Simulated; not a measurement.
A calculation on chalcopyrite CdSnP2 returned lattice constant a 6.046 Å, lattice parameter c 11.829 Å, equilibrium volume per atom 27.02 Å³/atom, bulk modulus 51.5 GPa, band gap 0.23 eV.

Which level of theory produced these numbers?
A) PBEsol+SOC
B) RPBE
C) PBEsol-D3(BJ)
D) PBEsol

B, RPBE

The others give: PBEsol-D3(BJ) 5.830 Å, 11.448 Å, 24.32 Å³/atom, 70.4 GPa, 0.49 eV; PBEsol 5.887 Å, 11.566 Å, 25.05 Å³/atom, 64.9 GPa, 0.35 eV; PBEsol+SOC 5.885 Å, 11.563 Å, 25.02 Å³/atom, 65.1 GPa, 0.35 eV.

Unless a cell is named, each level is at its own relaxed cell (PBEsol 25.05, PBEsol+SOC 25.02, PBEsol-D3(BJ) 24.32, RPBE 27.02 Å³/atom).

Levels without +SOC have no spin–orbit coupling; where heavier elements are present it shifts gaps, mostly down, and can invert bands. Density-functional gaps are differences of (generalised) Kohn–Sham levels.

Caveats: the relaxation could not lower the start's symmetry, so the cell can be a saddle point above a distorted one (PBEsol-D3(BJ), PBEsol, PBEsol+SOC, RPBE). The program's density-functional and Hartree–Fock values are scalar-relativistic unless marked +SOC, with PAW data made under PBE.
